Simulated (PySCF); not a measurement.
# Si2NH7 (SMILES [SiH3]N[SiH3]) at TPSS/6-31G(d) (spherical functions)

What is the energy change on altering one bond length of Si2NH7 at TPSS/6-31G* (spherical functions)? Input form: a Python script.

Program for the calculation: PySCF 2.14.0.

1 further run of the same task is left out (set aside as unsound or not needed).

## Step 1: The structure to begin with

The species is Si2NH7 (10 atoms), meant as a singlet with charge 0. As SMILES, `[SiH3]N[SiH3]`. Geometry: relaxed at PBE0-D4/def2-TZVP.

Bond lengths: Si1–N2 1.726 Å, N2–Si3 1.726 Å, Si1–H4 1.484 Å, Si1–H5 1.490 Å, Si1–H6 1.488 Å, N2–H7 1.011 Å, Si3–H8 1.484 Å, Si3–H9 1.488 Å, Si3–H10 1.490 Å. Some angles: Si1–N2–Si3 128.9°, Si1–N2–H7 115.5°, Si3–N2–H7 115.5°, N2–Si1–H4 107.4°, N2–Si1–H5 112.6°, N2–Si1–H6 110.9°, N2–Si3–H8 107.4°, N2–Si3–H9 110.9°, N2–Si3–H10 112.6°, H4–Si1–H5 109.0°.

## Step 2: The energy at TPSS/6-31G(d) (spherical functions)

File start.xyz:

```xyz
10
H7NSi2
Si    -1.042800     0.758390    -0.879990
N      0.119990     0.500410     0.368670
Si     0.995830    -0.935260     0.755390
H     -1.373610    -0.567260    -1.458240
H     -0.532280     1.645360    -1.962590
H     -2.274280     1.393560    -0.336440
H      0.361990     1.317290     0.912940
H      0.403090    -2.042290    -0.034740
H      0.897240    -1.243020     2.208320
H      2.444830    -0.827180     0.426680
```

File input.py:

```python
from pyscf import gto, dft

mol = gto.M(
    atom='start.xyz',
    verbose=3,
    spin=0,
    basis='6-31g*',
    max_memory=1860,
)

myscf = dft.RKS(mol)
myscf.xc = 'tpss'
myscf.grids.level = 5
myscf.conv_tol = 1e-10
myscf.kernel()
if not myscf.converged:
    myscf = myscf.newton().run(myscf.mo_coeff, myscf.mo_occ)

etot = myscf.e_tot
print(f'total energy: {etot:.8f} hartree')
```

Run with:

```sh
OMP_NUM_THREADS=1 python input.py
```

Output:

```text
converged SCF energy = -637.993182652706
total energy: -637.99318265 hartree
```

Run time: 46 s. Hardware: 1 thread of Intel Xeon at 2.50GHz (Skylake/Cascade Lake), shared host; peak memory 0.35 GiB.

## Step 3: The distorted shape at the same level

File calc.py:

```python
from pyscf import gto, dft

system = gto.M(
    atom=[
    ('Si', (-0.924489, 1.127710, -2.623546)),
    ('N', (0.238301, 0.869730, -1.374886)),
    ('Si', (1.114141, -0.565940, -0.988166)),
    ('H', (-1.255299, -0.197940, -3.201796)),
    ('H', (-0.413969, 2.014680, -3.706146)),
    ('H', (-2.155969, 1.762880, -2.079996)),
    ('H', (0.480301, 1.686610, -0.830616)),
    ('H', (0.521401, -1.672970, -1.778296)),
    ('H', (0.897240, -1.243020, 2.208320)),
    ('H', (2.563141, -0.457860, -1.316876)),
],
    basis='6-31g*',
    max_memory=1860,
    verbose=3,
)

myscf = dft.RKS(system)
myscf.xc = 'tpss'
myscf.grids.level = 5
myscf.conv_tol = 1e-10
myscf.kernel()
if not myscf.converged:
    myscf = myscf.newton().run(myscf.mo_coeff, myscf.mo_occ)

energy = myscf.e_tot
print(f'total energy: {energy:.8f} hartree')
```

Run with:

```sh
OMP_NUM_THREADS=1 python calc.py
```

Output:

```text
converged SCF energy = -637.83931508508
total energy: -637.83931509 hartree
```

It took 61 s on 1 thread of Intel Xeon at 2.50GHz (Skylake/Cascade Lake), shared host; peak memory 0.35 GiB.

## Step 4: Summary of results

At TPSS/6-31G* (spherical functions):

| quantity | value |
| --- | --- |
| first shape: total energy | -637.99318 Eh |
| first shape: dipole moment | 0.96 D |
| first shape: HOMO energy | -6.09 eV |
| first shape: LUMO energy | -0.26 eV |
| first shape: HOMO–LUMO gap | 5.83 eV |
| distorted shape: total energy | -637.83932 Eh |
| distorted shape: dipole moment | 3.34 D |
| distorted shape: HOMO energy | -5.22 eV |
| distorted shape: LUMO energy | -3.71 eV |
| distorted shape: HOMO–LUMO gap | 1.51 eV |
| energy change with the Si3–H9 bond stretched from 1.488 to 3.275 Å | 4.187 eV |

One bond (distorted shape) is far stretched, which a spin-restricted single reference describes badly; a broken-symmetry solution may lie lower. With the Si3–H9 bond stretched from 1.488 to 3.275 Å the energy rises by 4.19 eV (404 kJ/mol). The first shape isn't relaxed at this level, so the change isn't measured from a minimum. A restricted reference can't describe the breaking bond well at this length. Mulliken charges (first shape) run from -0.83 on N2 to +0.52 on Si1. Mulliken charges (distorted shape) run from -0.80 on N2 to +0.52 on Si1.
